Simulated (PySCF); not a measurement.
# BH⁻ under other conditions

One physical setting of the base script is moved in each run, with the edits that it forces.

Program: PySCF 2.14.0. Level of theory: each script names its method and basis. These are calculated values, not measurements.

3 further runs of the same task are left out: 3 that didn't finish.

**1. The system as given**

BH⁻: 2 atoms, charge -1, spin multiplicity 2.

Bond lengths: B1–H2 1.297 Å.

**2. The base run**

Contents of input.py:

```python
from pyscf import gto, scf, mp

mol = gto.M(
    atom='B 0 0 0; H 0 0 1.297',
    basis='6-31g*',
    charge=-1,
    spin=1,
    verbose=4,
)
mf = scf.UHF(mol)
mf = mf.density_fit(auxbasis='def2-universal-jkfit')
mf.kernel()
mp.MP2(mf, frozen=1).kernel()
mf.dip_moment()
print('orbital energies (hartree):', [e[max(0, n-3):n+3].round(4) for e, n in zip(mf.mo_energy, mol.nelec)])
```

Launch:

```console
$ OMP_NUM_THREADS=1 python input.py
```

Its log is not repeated here.

Base result: E(SCF) = -25.060543 Eh, 10 cycles, E(MP2) − E(SCF) = -0.05639 Eh, ⟨S²⟩ = 0.759.

The bond length is a typed value, not an optimised one. The dipole of an ion depends on the origin.

**3. Lengths in bohr**

Edit 1 changes length unit: angstrom → bohr; bond length: 1.297 Å → 1.297 bohr.

input.py: that of step 2 with these lines changed.

```diff
@@ -7,2 +7,3 @@
     spin=1,
+    unit='bohr',
     verbose=4,
```

Launch:

```console
$ OMP_NUM_THREADS=1 python input.py
```

Standard output:

```text
PySCF version 2.14.0

[INPUT] verbose = 4
[INPUT] num. atoms = 2
[INPUT] num. electrons = 7
[INPUT] charge = -1
[INPUT] spin (= nelec alpha-beta = 2S) = 1
[INPUT] symmetry False subgroup None
[INPUT] Mole.unit = bohr
[INPUT] Symbol           X                Y                Z      unit          X                Y                Z       unit  Magmom
[INPUT]  1 B      0.000000000000   0.000000000000   0.000000000000 AA    0.000000000000   0.000000000000   0.000000000000 Bohr   0.0
[INPUT]  2 H      0.000000000000   0.000000000000   0.686342842563 AA    0.000000000000   0.000000000000   1.297000000000 Bohr   0.0

nuclear repulsion = 3.8550501156515
number of shells = 8
number of NR pGTOs = 31
number of NR cGTOs = 16
basis = 6-31g*
ecp = {}

******** <class 'pyscf.df.df_jk.DFUHF'> ********
method = DFUHF
initial guess = minao
damping factor = 0
level_shift factor = 0
DIIS = <class 'pyscf.scf.diis.CDIIS'>
diis_start_cycle = 1
diis_space = 8
diis_damp = 0
SCF conv_tol = 1e-09
SCF conv_tol_grad = None
SCF max_cycles = 50
direct_scf = False
number electrons alpha = 4  beta = 3
Set gradient conv threshold to 3.16228e-05
******** <class 'pyscf.df.df.DF'> ********
auxbasis = def2-universal-jkfit
init E= -25.0185542098636

[... the frontier-level lines of each cycle are left out ...]

cycle= 1 E= -24.6837747865585  delta_E= 0.335  |g|= 0.155  |ddm|= 1.11
cycle= 2 E= -24.704823996684  delta_E= -0.021  |g|= 0.0317  |ddm|= 0.653
cycle= 3 E= -24.7058342023139  delta_E= -0.00101  |g|= 0.00868  |ddm|= 0.211
cycle= 4 E= -24.7059514101296  delta_E= -0.000117  |g|= 0.00201  |ddm|= 0.136
cycle= 5 E= -24.7059619234832  delta_E= -1.05e-05  |g|= 0.000677  |ddm|= 0.0604
cycle= 6 E= -24.705963316767  delta_E= -1.39e-06  |g|= 0.000148  |ddm|= 0.0273
cycle= 7 E= -24.7059633647349  delta_E= -4.8e-08  |g|= 2.68e-05  |ddm|= 0.00344
cycle= 8 E= -24.7059633660644  delta_E= -1.33e-09  |g|= 7.08e-06  |ddm|= 0.000205
cycle= 9 E= -24.7059633661624  delta_E= -9.81e-11  |g|= 1.35e-06  |ddm|= 4.31e-05
Extra cycle  E= -24.7059633661653  delta_E= -2.83e-12  |g|= 7.08e-07  |ddm|= 1.19e-05
converged SCF energy = -24.7059633661653  <S^2> = 0.75774761  2S+1 = 2.0077327

******** <class 'pyscf.mp.dfump2.DFUMP2'> ********
nocc = (np.int64(3), np.int64(2)), nmo = (15, 15)
frozen orbitals 1
E(DFUMP2) = -24.7626193965301  E_corr = -0.0566560303648402
E(SCS-DFUMP2) = -24.7670071807772  E_corr = -0.0610438146118811
E_corr(same-spin) = -0.00801164056837752
E_corr(oppo-spin) = -0.0486443897964627

WARN: System has nonzero charge -1; the dipole moment is origin-dependent.
Location of origin: [0. 0. 0.]

Dipole moment(X, Y, Z, Debye): -0.00000,  0.00000,  2.53385
orbital energies (hartree): [array([-0.4529, -0.0064,  0.0484,  0.3911,  0.5953,  0.8423]), array([-7.2348, -0.4053,  0.0371,  0.4129,  0.4582,  0.6169])]
```

Wall time 0.71 s (1 thread of Arm Neoverse V1, shared host).

The length unit (bohr) was meant as a poor choice, so the numbers below may not describe BH⁻ as the base run means it. This run: E(SCF) = -24.705963 Eh, 9 cycles, E(MP2) − E(SCF) = -0.05666 Eh, ⟨S²⟩ = 0.758.

**4. Bond 1.621 Å**

Edit 2 changes bond length: 1.297 Å → 1.621 Å.

input.py: that of step 2 with these lines changed.

```diff
@@ -3,3 +3,3 @@
 mol = gto.M(
-    atom='B 0 0 0; H 0 0 1.297',
+    atom='B 0 0 0; H 0 0 1.621',
     basis='6-31g*',
```

Launch:

```console
$ OMP_NUM_THREADS=1 python input.py
```

Standard output:

```text
[... 8 set-up lines left out, the same as in an earlier log ...]
[INPUT] Mole.unit = angstrom
[... 2 set-up lines left out, the same as in an earlier log ...]
[INPUT]  2 H      0.000000000000   0.000000000000   1.621000000000 AA    0.000000000000   0.000000000000   3.063246047920 Bohr   0.0
[... 1 set-up line left out, the same as in an earlier log ...]
nuclear repulsion = 1.63225543158544
[... 23 set-up lines left out, the same as in an earlier log ...]
init E= -24.767488386181

[... the frontier-level lines of each cycle are left out ...]

cycle= 1 E= -25.030519944079  delta_E= -0.263  |g|= 0.112  |ddm|= 0.91
cycle= 2 E= -25.0442190928214  delta_E= -0.0137  |g|= 0.0339  |ddm|= 0.204
cycle= 3 E= -25.0460211042177  delta_E= -0.0018  |g|= 0.011  |ddm|= 0.0823
cycle= 4 E= -25.0462904538231  delta_E= -0.000269  |g|= 0.00388  |ddm|= 0.0353
cycle= 5 E= -25.0463321270169  delta_E= -4.17e-05  |g|= 0.00107  |ddm|= 0.0152
cycle= 6 E= -25.0463353398692  delta_E= -3.21e-06  |g|= 0.000232  |ddm|= 0.00472
cycle= 7 E= -25.0463354701203  delta_E= -1.3e-07  |g|= 7.78e-05  |ddm|= 0.00113
cycle= 8 E= -25.0463354868312  delta_E= -1.67e-08  |g|= 3.26e-05  |ddm|= 0.000439
cycle= 9 E= -25.0463354909282  delta_E= -4.1e-09  |g|= 2.09e-05  |ddm|= 0.000191
cycle= 10 E= -25.0463354939961  delta_E= -3.07e-09  |g|= 1.08e-05  |ddm|= 0.0002
cycle= 11 E= -25.0463354950864  delta_E= -1.09e-09  |g|= 1.81e-06  |ddm|= 0.000191
cycle= 12 E= -25.0463354951059  delta_E= -1.95e-11  |g|= 3.19e-07  |ddm|= 2.73e-05
Extra cycle  E= -25.0463354951061  delta_E= -1.78e-13  |g|= 1.49e-07  |ddm|= 8.41e-07
converged SCF energy = -25.0463354951061  <S^2> = 0.76002422  2S+1 = 2.0099992

******** <class 'pyscf.mp.dfump2.DFUMP2'> ********
nocc = (np.int64(3), np.int64(2)), nmo = (15, 15)
frozen orbitals 1
E(DFUMP2) = -25.1016774896361  E_corr = -0.0553419945300647
E(SCS-DFUMP2) = -25.1071394223297  E_corr = -0.0608039272236431
E_corr(same-spin) = -0.00646899947588598
E_corr(oppo-spin) = -0.0488729950541787

WARN: System has nonzero charge -1; the dipole moment is origin-dependent.
Location of origin: [0. 0. 0.]

Dipole moment(X, Y, Z, Debye):  0.00000, -0.00000, -1.28490
orbital energies (hartree): [array([-0.2869, -0.0453,  0.0066,  0.358 ,  0.4842,  0.8775]), array([-7.3227, -0.2185, -0.0235,  0.3791,  0.4253,  0.5066])]
```

Wall time 0.72 s (1 thread of Arm Neoverse V1, shared host).

This run: E(SCF) = -25.046335 Eh (+0.3866 eV from the base), 12 cycles, E(MP2) − E(SCF) = -0.05534 Eh, ⟨S²⟩ = 0.760.

**5. Bond 1.038 Å**

Edit 3 changes bond length: 1.297 Å → 1.038 Å.

input.py: that of step 2 with these lines changed.

```diff
@@ -3,3 +3,3 @@
 mol = gto.M(
-    atom='B 0 0 0; H 0 0 1.297',
+    atom='B 0 0 0; H 0 0 1.038',
     basis='6-31g*',
```

Launch:

```console
$ OMP_NUM_THREADS=1 python input.py
```

Standard output:

```text
[... 11 set-up lines left out, the same as in an earlier log ...]
[INPUT]  2 H      0.000000000000   0.000000000000   1.038000000000 AA    0.000000000000   0.000000000000   1.961535717299 Bohr   0.0
[... 1 set-up line left out, the same as in an earlier log ...]
nuclear repulsion = 2.54902317398844
[... 23 set-up lines left out, the same as in an earlier log ...]
init E= -24.9831917421121

[... the frontier-level lines of each cycle are left out ...]

cycle= 1 E= -25.017273625839  delta_E= -0.0341  |g|= 0.128  |ddm|= 1.07
cycle= 2 E= -25.0317446576273  delta_E= -0.0145  |g|= 0.0293  |ddm|= 0.352
cycle= 3 E= -25.0327972981956  delta_E= -0.00105  |g|= 0.00893  |ddm|= 0.106
cycle= 4 E= -25.0329331494016  delta_E= -0.000136  |g|= 0.00243  |ddm|= 0.058
cycle= 5 E= -25.0329471379865  delta_E= -1.4e-05  |g|= 0.000692  |ddm|= 0.0269
cycle= 6 E= -25.0329484777335  delta_E= -1.34e-06  |g|= 0.000195  |ddm|= 0.0095
cycle= 7 E= -25.0329485651919  delta_E= -8.75e-08  |g|= 4.5e-05  |ddm|= 0.00226
cycle= 8 E= -25.0329485691848  delta_E= -3.99e-09  |g|= 8.51e-06  |ddm|= 0.000401
cycle= 9 E= -25.0329485693355  delta_E= -1.51e-10  |g|= 2.65e-06  |ddm|= 6.46e-05
Extra cycle  E= -25.0329485693467  delta_E= -1.13e-11  |g|= 1.55e-06  |ddm|= 1.08e-05
converged SCF energy = -25.0329485693467  <S^2> = 0.75792455  2S+1 = 2.0079089

******** <class 'pyscf.mp.dfump2.DFUMP2'> ********
nocc = (np.int64(3), np.int64(2)), nmo = (15, 15)
frozen orbitals 1
E(DFUMP2) = -25.0896136340773  E_corr = -0.0566650647305981
E(SCS-DFUMP2) = -25.094351980254  E_corr = -0.0614034109072466
E_corr(same-spin) = -0.00760923088785135
E_corr(oppo-spin) = -0.0490558338427468

WARN: System has nonzero charge -1; the dipole moment is origin-dependent.
Location of origin: [0. 0. 0.]

Dipole moment(X, Y, Z, Debye):  0.00000, -0.00000,  1.74639
orbital energies (hartree): [array([-0.38  , -0.0184,  0.0419,  0.3823,  0.6222,  0.7959]), array([-7.242 , -0.3316,  0.0215,  0.4042,  0.4494,  0.6417])]
```

Run time: 0.77 s. Hardware: 1 thread of Arm Neoverse V1, shared host.

Outcome: E(SCF) = -25.032949 Eh (+0.7509 eV from the base), 9 cycles, E(MP2) − E(SCF) = -0.05667 Eh, ⟨S²⟩ = 0.758.

**6. Bond 1.141 Å**

Edit 4 changes bond length: 1.297 Å → 1.141 Å.

input.py: that of step 2 with these lines changed.

```diff
@@ -3,3 +3,3 @@
 mol = gto.M(
-    atom='B 0 0 0; H 0 0 1.297',
+    atom='B 0 0 0; H 0 0 1.141',
     basis='6-31g*',
```

Launch:

```console
$ OMP_NUM_THREADS=1 python input.py
```

Standard output:

```text
[... 11 set-up lines left out, the same as in an earlier log ...]
[INPUT]  2 H      0.000000000000   0.000000000000   1.141000000000 AA    0.000000000000   0.000000000000   2.156177508129 Bohr   0.0
[... 1 set-up line left out, the same as in an earlier log ...]
nuclear repulsion = 2.31891854040316
[... 23 set-up lines left out, the same as in an earlier log ...]
init E= -24.9383024372826

[... the frontier-level lines of each cycle are left out ...]

cycle= 1 E= -25.0376381360089  delta_E= -0.0993  |g|= 0.122  |ddm|= 1.03
cycle= 2 E= -25.0511551799142  delta_E= -0.0135  |g|= 0.0296  |ddm|= 0.308
cycle= 3 E= -25.0523144116504  delta_E= -0.00116  |g|= 0.00936  |ddm|= 0.0951
cycle= 4 E= -25.0524691944682  delta_E= -0.000155  |g|= 0.00272  |ddm|= 0.049
cycle= 5 E= -25.0524865039902  delta_E= -1.73e-05  |g|= 0.000731  |ddm|= 0.0227
cycle= 6 E= -25.0524880017013  delta_E= -1.5e-06  |g|= 0.000214  |ddm|= 0.00783
cycle= 7 E= -25.0524881211946  delta_E= -1.19e-07  |g|= 6.94e-05  |ddm|= 0.00215
cycle= 8 E= -25.0524881340321  delta_E= -1.28e-08  |g|= 1.51e-05  |ddm|= 0.000749
cycle= 9 E= -25.0524881346134  delta_E= -5.81e-10  |g|= 4.93e-06  |ddm|= 0.000132
Extra cycle  E= -25.0524881346534  delta_E= -4e-11  |g|= 2.93e-06  |ddm|= 1.8e-05
converged SCF energy = -25.0524881346534  <S^2> = 0.75807159  2S+1 = 2.0080554

******** <class 'pyscf.mp.dfump2.DFUMP2'> ********
nocc = (np.int64(3), np.int64(2)), nmo = (15, 15)
frozen orbitals 1
E(DFUMP2) = -25.1091110105222  E_corr = -0.0566228758688336
E(SCS-DFUMP2) = -25.113965947966  E_corr = -0.0614778133126136
E_corr(same-spin) = -0.00746496661152315
E_corr(oppo-spin) = -0.0491579092573105

WARN: System has nonzero charge -1; the dipole moment is origin-dependent.
Location of origin: [0. 0. 0.]

Dipole moment(X, Y, Z, Debye):  0.00000,  0.00000,  1.33263
orbital energies (hartree): [array([-0.3576, -0.0243,  0.0374,  0.3789,  0.5981,  0.8291]), array([-7.2561, -0.3074,  0.0139,  0.4006,  0.446 ,  0.6174])]
```

Run time: 0.8 s. Hardware: 1 thread of Arm Neoverse V1, shared host.

This run: E(SCF) = -25.052488 Eh (+0.2192 eV from the base), 9 cycles, E(MP2) − E(SCF) = -0.05662 Eh, ⟨S²⟩ = 0.758.

**7. Comparison**

```csv
run,E(SCF) (hartree),from base (eV),cycles,"gap, α spin (eV)",after the SCF
base,-25.060543,0,10,9.36,"MP2 correlation -1.535 eV, core frozen"
lengths in bohr (poor choice),-24.705963,not comparable,9,9.33,"MP2 correlation -1.542 eV, core frozen"
bond 1.621 Å,-25.046335,+0.3866,12,9.56,"MP2 correlation -1.506 eV, core frozen"
bond 1.038 Å,-25.032949,+0.7509,9,9.26,"MP2 correlation -1.542 eV, core frozen"
bond 1.141 Å,-25.052488,+0.2192,9,9.29,"MP2 correlation -1.541 eV, core frozen"
```

**Reading.** The highest filled level of this anion is positive: the basis lacks diffuse functions or the electron is not bound, so these numbers hang on the basis. The largest comparable shift of the SCF energy, +0.751 eV, comes with the run “bond 1.038 Å”. Rows marked «poor choice» come from settings spoiled on purpose.
